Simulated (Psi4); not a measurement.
# SiH2F2 (SMILES F[SiH2]F): revPBE/aug-cc-pVDZ

What is the vertical ionisation energy of SiH2F2 at revPBE/aug-cc-pVDZ? 

The results are computed with Psi4 1.11.

## Step 1: The molecule

The species is SiH2F2 (5 atoms), meant as a singlet with charge 0. As SMILES, `F[SiH2]F`. The coordinates come from a PBE0-D4/def2-TZVP relaxation.

Bond lengths: F1–Si2 1.586 Å, Si2–F3 1.586 Å, Si2–H4 1.474 Å, Si2–H5 1.474 Å. Angles: F1–Si2–F3 108.0°, F1–Si2–H4 108.5°, F1–Si2–H5 108.5°, F3–Si2–H4 108.5°, F3–Si2–H5 108.5°, H4–Si2–H5 114.6°.

## Step 2: Energy and forces at revPBE/aug-cc-pVDZ

Contents of f2h2si.xyz:

```xyz
5
F2H2Si
F     -1.079010     0.538200     0.980720
Si    -0.005220    -0.000540    -0.054090
F      1.247630    -0.520590     0.766910
H     -0.590470    -1.138740    -0.786300
H      0.427070     1.121680    -0.907250
```

Contents of run.py:

```python
import psi4

psi4.set_memory(2200000000)
psi4.set_num_threads(1)
psi4.set_output_file('output.dat', False)

with open('f2h2si.xyz') as f:
    atoms = ''.join(f.readlines()[2:])
m = psi4.geometry('0 1\n' + atoms + 'symmetry c1\nno_reorient\nno_com')

options = {'reference': 'rks', 'puream': True, 'e_convergence': 1e-09, 'd_convergence': 1e-08, 'scf_type': 'pk', 'dft_radial_points': 99, 'dft_spherical_points': 590}
psi4.set_options(options)

e, wfn = psi4.gradient('revpbe/aug-cc-pVDZ', molecule=m, return_wfn=True)
psi4.oeprop(wfn, 'LOWDIN_CHARGES', 'WIBERG_LOWDIN_INDICES', 'QUADRUPOLE', title='REVPBE')
print('gradient / Eh bohr^-1')
print(e.np.round(6))
print(f'energy = {wfn.energy():.10f} Eh')
for k, v in sorted(psi4.core.scalar_variables().items()):
    print(f'{k:45s} {v:18.10f}')
```

On the command line:

```sh
$ python run.py
```

output.dat, shortened:

```text
[...]
  Running in c1 symmetry.
[...]
  Nuclear repulsion =  118.741930693433218
[...]
  Multiplicity = 1
[...]
  Nalpha       = 17
  Nbeta        = 17
[...]
    Number of basis functions: 91
[...]
   @RKS iter   1:  -490.26416891643254   -2.74277e-01   6.08303e-03 DIIS/ADIIS
[...]
   @RKS iter  10:  -490.37273411990742   -3.02407e-11   6.72329e-09 DIIS
[...]
    Orbital Energies [Eh]
    ---------------------
    Doubly Occupied:
       1A    -65.534732     2A    -24.304996     3A    -24.304990
       4A     -5.148701     5A     -3.557631     6A     -3.555057
       7A     -3.551648     8A     -1.121587     9A     -1.103635
      10A     -0.528826    11A     -0.446600    12A     -0.428127
      13A     -0.422790    14A     -0.381364    15A     -0.371579
      16A     -0.369114    17A     -0.307525
[...]
  @RKS Final Energy:  -490.37273411990742
   => Energetics <=
    Nuclear Repulsion Energy =            118.7419306934332184
    One-Electron Energy =                -916.9165114331879067
    Two-Electron Energy =                 350.3151031350816424
    DFT Exchange-Correlation Energy =     -42.5132565152343673
    Empirical Dispersion Energy =           0.0000000000000000
    VV10 Nonlocal Energy =                  0.0000000000000000
    Total Energy =                       -490.3727341199074203
[...]
  -Total Gradient:
     Atom            X                  Y                   Z
    ------   -----------------  -----------------  -----------------
       1        0.033431709416    -0.016772270460    -0.032194981551
       2        0.004648512728     0.000489826832     0.048224933626
       3       -0.038996651444     0.016188107426    -0.025534839645
       4        0.003559583237     0.006938002461     0.004377462414
       5       -0.002644300876    -0.006843783055     0.005115625973
[...]
 Multipole Moments:
 ------------------------------------------------------------------------------------
     Multipole            Electronic (a.u.)      Nuclear  (a.u.)        Total (a.u.)
 ------------------------------------------------------------------------------------
 L = 1.  Multiply by 2.5417464519 to convert [e a0] to [Debye]
 Dipole X            :         -2.4751613            2.4209281           -0.0542332
 Dipole Y            :         -0.2586271            0.2529776           -0.0056495
 Dipole Z            :        -25.6535038           25.0915189           -0.5619849
 Magnitude           :                                                    0.5646239
 L = 2.  Multiply by 1.3450342976 to convert [e a0^2] to [Debye ang]
 Quadrupole XX       :       -108.5333661           89.3445204          -19.1888457
 Quadrupole XY       :         36.2673731          -35.4270158            0.8403573
[...]
```

Standard output:

```text
gradient / Eh bohr^-1
[[ 0.033432 -0.016772 -0.032195]
 [ 0.004649  0.00049   0.048225]
 [-0.038997  0.016188 -0.025535]
 [ 0.00356   0.006938  0.004377]
 [-0.002644 -0.006844  0.005116]]
energy = -490.3727341199 Eh
CURRENT ENERGY                                   -490.3727341199
CURRENT REFERENCE ENERGY                         -490.3727341199
DD SOLVATION ENERGY                                 0.0000000000
DFT FUNCTIONAL TOTAL ENERGY                      -490.3727341199
DFT TOTAL ENERGY                                 -490.3727341199
DFT VV10 ENERGY                                     0.0000000000
DFT XC ENERGY                                     -42.5132565152
GRID ELECTRONS ALPHA                               16.9999979125
GRID ELECTRONS BETA                                16.9999979125
GRID ELECTRONS TOTAL                               33.9999958251
NUCLEAR REPULSION ENERGY                          118.7419306934
ONE-ELECTRON ENERGY                              -916.9165114332
PCM POLARIZATION ENERGY                             0.0000000000
PE ENERGY                                           0.0000000000
SCF ITERATION ENERGY                             -490.3727341199
SCF ITERATIONS                                     10.0000000000
SCF TOTAL ENERGY                                 -490.3727341199
TWO-ELECTRON ENERGY                               350.3151031351
XC GRID RADIAL POINTS                              99.0000000000
XC GRID SPHERICAL POINTS                          590.0000000000
XC GRID TOTAL POINTS                           283778.0000000000
```

Wall time 35 s (1 thread of Intel Xeon Platinum 8259CL at 2.50GHz (Skylake/Cascade Lake), shared host); peak memory 1.1 GiB.

## Step 3: The doublet cation: the energy at U-revPBE/aug-cc-pVDZ

Contents of input.in:

```
memory 2200 MB

molecule molecule1 {
  1 2
  F     -1.079010     0.538200     0.980720
  Si    -0.005220    -0.000540    -0.054090
  F      1.247630    -0.520590     0.766910
  H     -0.590470    -1.138740    -0.786300
  H      0.427070     1.121680    -0.907250
  symmetry c1
}

set {
  basis                aug-cc-pVDZ
  reference            uks
  puream               true
  e_convergence        1e-09
  d_convergence        1e-08
  scf_type             pk
  dft_radial_points    99
  dft_spherical_points 590
  maxiter              100
}

E, wfn = energy("revpbe", return_wfn=True)
oeprop(wfn, "QUADRUPOLE", "MAYER_INDICES", "MULLIKEN_CHARGES", title="REVPBE")
```

On the command line:

```sh
$ psi4 -i input.in -o input.out -n 1
```

input.out, shortened:

```text
[...]
  Running in c1 symmetry.
[...]
  Nuclear repulsion =  118.741930693433218
[...]
  Multiplicity = 2
[...]
  Nalpha       = 17
  Nbeta        = 16
[...]
    Number of basis functions: 91
[...]
   @UKS iter   1:  -489.86384280367542    1.26049e-01   4.86278e-03 DIIS/ADIIS
[...]
   @UKS iter  13:  -489.92759936540750   -2.78533e-12   5.28749e-09 DIIS
[...]
   @S^2 Observed:                7.546706914E-01
[...]
  @UKS Final Energy:  -489.92759936540750
   => Energetics <=
    Nuclear Repulsion Energy =            118.7419306934332184
    One-Electron Energy =                -907.1151954379074596
    Two-Electron Energy =                 340.5829058017287707
    DFT Exchange-Correlation Energy =     -42.1372404226620532
    Empirical Dispersion Energy =           0.0000000000000000
    VV10 Nonlocal Energy =                  0.0000000000000000
    Total Energy =                       -489.9275993654075023
[...]
 Multipole Moments:
 ------------------------------------------------------------------------------------
     Multipole            Electronic (a.u.)      Nuclear  (a.u.)        Total (a.u.)
 ------------------------------------------------------------------------------------
 L = 1.  Multiply by 2.5417464519 to convert [e a0] to [Debye]
 Dipole X            :          0.1503772           -0.3127915           -0.1624143
 Dipole Y            :          0.0157025           -0.0326621           -0.0169595
 Dipole Z            :          1.5586155           -3.2418887           -1.6832732
 Magnitude           :                                                    1.6911755
 L = 2.  Multiply by 1.3450342976 to convert [e a0^2] to [Debye ang]
 Quadrupole XX       :       -104.0349863           89.1750188          -14.8599674
 Quadrupole XY       :         36.7304688          -35.4447282            1.2857405
[...]
  Mulliken Charges: (a.u.)
   Center  Symbol    Alpha    Beta     Spin     Total
       1     F     4.76910  4.59888  0.17022 -0.36799
       2    SI     6.59173  6.46245  0.12928  0.94583
       3     F     4.76910  4.59888  0.17023 -0.36798
       4     H     0.43503  0.16989  0.26514  0.39507
       5     H     0.43503  0.16990  0.26513  0.39507
   Total alpha = 17.00000, Total beta = 16.00000, Total charge =  1.00000
  Mayer Bond Indices:
  Total Bond Index:
[...]
```

Wall time 28 s (1 thread of Intel Xeon Platinum 8259CL at 2.50GHz (Skylake/Cascade Lake), shared host); peak memory 1.1 GiB.

## Step 4: Results

Level: revPBE/aug-cc-pVDZ.

```
                                          quantity          value
                      singlet SiH2F2: total energy  -490.37273 Eh
                     singlet SiH2F2: dipole moment         1.44 D
                       singlet SiH2F2: HOMO energy       -8.37 eV
                       singlet SiH2F2: LUMO energy       -0.78 eV
                     singlet SiH2F2: HOMO–LUMO gap        7.59 eV
          singlet SiH2F2: largest force on an atom     2.538 eV/Å
                      doublet cation: total energy  -489.92760 Eh
doublet cation: HOMO energy (highest over α and β)      -17.05 eV
 doublet cation: LUMO energy (lowest over α and β)      -15.85 eV
                              doublet cation: ⟨S²⟩          0.755
vertical ionisation energy (to the doublet cation)      12.113 eV
```

Removing an electron at fixed nuclei costs 12.11 eV (1169 kJ/mol). The largest force (singlet SiH2F2) is 2.54 eV/Å: the shape isn't a stationary point for this species at this level. The negative HOMO energy of the first species, 8.37 eV, lies 3.74 eV below that difference. Mulliken charges (doublet cation) run from -0.37 on F1 to +0.95 on Si2; in a basis this large or diffuse they mean little.
